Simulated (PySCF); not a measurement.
Gas-phase reaction: 4 C3H6 (propylene) = 3 C4H8 (1-butene)

Energies from PySCF, thermal terms from the rigid-rotor harmonic-oscillator model, ideal gas at 1 bar. 'Table' is the NASA 1993 thermochemical table (part measured, part estimated). † marks an energy on the PBE0/def2-TZVP geometry and frequencies; other levels use their own. 6-31G* has spherical d functions here. All species are closed-shell singlets. B3LYP is the form with VWN-RPA correlation.

```
level              ΔH°(298 K), kJ
-----------------  --------------
table                       -80.5
B3LYP/6-31G*           (withheld)
B3LYP/def2-TZVP†            -48.4
BLYP/def2-TZVP†        (withheld)
M06-2X/def2-TZVP†      (withheld)
PBE0/def2-QZVP†             -80.8
PBE0/def2-SVP†         (withheld)
PBE0/def2-TZVP              -81.9
r2SCAN/def2-TZVP†           -79.0
```

Problem. What belongs in the gaps?

Solution. 
- B3LYP/6-31G*, ΔH°(298 K), kJ: -68.1
- BLYP/def2-TZVP†, ΔH°(298 K), kJ: -29.9
- M06-2X/def2-TZVP†, ΔH°(298 K), kJ: -83.5
- PBE0/def2-SVP†, ΔH°(298 K), kJ: -97.2
